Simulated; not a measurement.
A nudged elastic band was laid between two geometries of CH$_{3}$NaSi (6 atoms, charge 0, multiplicity 1).

These are results of an electronic-structure code, RKS PBE-D4/def2-SVP, not measurements.

```json
{"movable images": "9", "climbing image": "yes", "spring": "5.0 eV/Å²", "optimiser": "quadratic models (default)", "start path": "through a guess of the saddle point", "force threshold": "0.03 eV/Å", "iteration limit": "26", "end points": "relaxed"}
```

Initial state:

```xyz
6
Properties=species:S:1:pos:R:3
Na -1.857 -0.847 -1.707
C -0.418 -0.813 0.039
Si 0.545 0.599 0.264
H -0.271 -1.634 0.771
H 0.413 1.769 -0.683
H 1.587 0.925 1.316
```

Final state:

```xyz
6
Properties=species:S:1:pos:R:3
Na -0.433 -0.618 -2.051
C -0.516 0.072 0.372
Si 1.046 0.805 -0.168
H -0.649 -0.684 1.173
H -1.476 0.579 0.122
H 2.028 -0.154 0.553
```

(1) Which bonds break or form, and what moves?

(2) Give the energies along the band, and the barrier.

(3) What is the geometry of the highest image?

(4) What are the harmonic wavenumbers there?

Results:

(1) Bonds broken: Si3–H5. Bonds formed: C2–H5.

(2) The run converged. The highest image is number 4 of 0 to 10, 1.40 eV above the first end and 2.20 eV above the last; the last end lies 0.80 eV below the first. A vibrational analysis at the climbing image gives one clearly imaginary mode, 982i cm⁻¹: a first-order saddle point. The orbitals stay closed-shell, which can raise the energy where a bond breaks towards radicals; this wasn't checked here.

```json
{"image": "0", "path coordinate (Å)": "0.00", "energy (eV)": "0.00", "Si3–H5 (Å)": "1.51", "C2–H5 (Å)": "2.81"}
{"image": "1", "path coordinate (Å)": "0.54", "energy (eV)": "0.04", "Si3–H5 (Å)": "1.52", "C2–H5 (Å)": "2.76"}
{"image": "2", "path coordinate (Å)": "1.09", "energy (eV)": "0.24", "Si3–H5 (Å)": "1.51", "C2–H5 (Å)": "2.61"}
{"image": "3", "path coordinate (Å)": "1.63", "energy (eV)": "0.90", "Si3–H5 (Å)": "1.52", "C2–H5 (Å)": "2.27"}
{"image": "4", "path coordinate (Å)": "2.18", "energy (eV)": "1.40", "Si3–H5 (Å)": "1.58", "C2–H5 (Å)": "1.83"}
{"image": "5", "path coordinate (Å)": "2.58", "energy (eV)": "0.92", "Si3–H5 (Å)": "1.70", "C2–H5 (Å)": "1.40"}
{"image": "6", "path coordinate (Å)": "2.99", "energy (eV)": "0.26", "Si3–H5 (Å)": "1.96", "C2–H5 (Å)": "1.16"}
{"image": "7", "path coordinate (Å)": "3.40", "energy (eV)": "-0.20", "Si3–H5 (Å)": "2.22", "C2–H5 (Å)": "1.12"}
{"image": "8", "path coordinate (Å)": "3.80", "energy (eV)": "-0.58", "Si3–H5 (Å)": "2.41", "C2–H5 (Å)": "1.11"}
{"image": "9", "path coordinate (Å)": "4.21", "energy (eV)": "-0.77", "Si3–H5 (Å)": "2.52", "C2–H5 (Å)": "1.12"}
{"image": "10", "path coordinate (Å)": "4.62", "energy (eV)": "-0.80", "Si3–H5 (Å)": "2.55", "C2–H5 (Å)": "1.11"}
```

(3) 
```xyz
6
Properties=species:S:1:pos:R:3
Na -1.092 -0.445 -2.069
C -0.398 -0.739 0.125
Si 0.867 0.536 -0.165
H -0.452 -1.348 1.064
H -0.621 1.066 -0.038
H 1.695 0.930 1.084
```

(4) 982i, 122, 278, 376, 607, 750, 795, 814, 937, 1793, 1909, 2943 cm⁻¹.

Run time: 8.7 min on 1 CPU thread of a shared host.
